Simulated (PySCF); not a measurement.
# Telling isomers of C₁₀H₉N apart by NMR

- coordinates at the GFN2-xTB level
- NMR shieldings at PBE0/pcSseg-1/GIAO
- run in PySCF 2.14
- non-relativistic, a single conformation, rapidly exchanging positions averaged, no solvent

Referencing at the same level of theory: TMS for 1H (σref 31.72) and 13C (σref 186.93). Where no couplings were computed, multiplicities follow the n + 1 count of equivalent neighbours, and m marks all less simple cases (inequivalent or close neighbours, rings, F or P nearby). Shifts are as computed. Against solution values, carbons near 30 ppm lie about +3 ppm off and those near 130 ppm about +5 ppm. Of 1211 compounds with measured shifts, 218 miss one by over three times the rms of a fit or turn the order of signals round; such compounds aren't used in these exercises.

(1) Tabulate the signals of `C=Cc1ccc2cccn2c1`, `c1ccc(-n2cccc2)cc1`, `Cc1cnc2ccccc2c1`, `C=Nc1cccc(C#CC)c1` and their relative energies.

(2) What is the quickest way to tell c1ccc(-n2cccc2)cc1 from Cc1cnc2ccccc2c1?

(3) What is the quickest way to tell C=Cc1ccc2cccn2c1 from C=Nc1cccc(C#CC)c1?

(4) What is the quickest way to tell C=Cc1ccc2cccn2c1 from c1ccc(-n2cccc2)cc1?

## Answers

(1) 
```json
{"SMILES": "C=Cc1ccc2cccn2c1", "carbon types": "2×C 7×CH 1×CH2", "δC": "141.3, 137.0, 129.7, 127.5, 125.4, 121.8, 117.0, 116.8, 114.6, 106.2", "δH": "7.84 (s, 1H), 7.66 (d, 1H), 7.31 (d, 1H), 7.30 (m, 1H), 7.08 (m, 1H), 6.75 (m, 1H), 6.67 (m, 1H), 6.08 (m, 1H), 5.56 (m, 1H)", "E rel. (kcal/mol)": "27.7"}
{"SMILES": "c1ccc(-n2cccc2)cc1", "carbon types": "1×C 9×CH", "δC": "146.7, 135.3, 130.5, 125.8, 121.7, 117.5", "δH": "7.74 (m, 2H), 7.61 (m, 2H), 7.48 (t, 1H), 7.04 (m, 2H), 6.62 (m, 2H)", "E rel. (kcal/mol)": "14.4"}
{"SMILES": "Cc1cnc2ccccc2c1", "carbon types": "3×C 6×CH 1×CH3", "δC": "156.5, 151.0, 140.6, 138.2, 135.2, 134.0, 132.7, 132.2, 132.0, 21.4", "δH": "9.14 (s, 1H), 8.60 (d, 1H), 8.17 (s, 1H), 8.07 (d, 1H), 8.05 (m, 1H), 7.89 (m, 1H), 2.68 (s, 3H)", "E rel. (kcal/mol)": "0.0"}
{"SMILES": "C=Nc1cccc(C#CC)c1", "carbon types": "4×C 4×CH 1×CH2 1×CH3", "δC": "157.2, 154.5, 135.7, 134.2, 129.9, 129.3, 124.5, 96.0, 87.3, 5.8", "δH": "7.73 (d, 1H), 7.60 (m, 1H), 7.56 (m, 1H), 7.41 (d, 1H), 7.39 (d, 1H), 6.97 (s, 1H), 2.29 (s, 3H)", "E rel. (kcal/mol)": "63.2"}
```

Energies are electronic energies at PBE0/pcSseg-1 on these geometries, without zero-point or thermal terms, each for the one conformer computed, which needn't be the lowest.

(2) Count the carbon signals: 6 against 10. The first has an aromatic CH at 117.5 ppm, the second a methyl carbon on an aromatic ring (CH3) at 21.4 ppm. Their most deshielded carbons lie at 146.7 and 156.5 ppm. In the proton spectra the most deshielded non-exchanging signals are 7.74 (m, 2H) and 9.14 (s, 1H).

(3) Both give the same number of carbon signals, but DEPT or the intensities differ. The first has a terminal =CH2 carbon at 116.8 ppm, the second a propargylic methyl carbon (CH3) at 5.8 ppm. Their most deshielded carbons lie at 141.3 and 157.2 ppm.

(4) Count the carbon signals: 10 against 6. The first has a terminal =CH2 carbon at 116.8 ppm, the second an aromatic carbon bearing nitrogen (C) at 146.7 ppm. Their most deshielded carbons lie at 141.3 and 146.7 ppm.

Timing: 4 timed runs behind this (PBE0/pcSseg-1 NMR shielding; inputs of 20 atoms) took 45 to 81 s of wall time each, on one thread (processor not recorded).
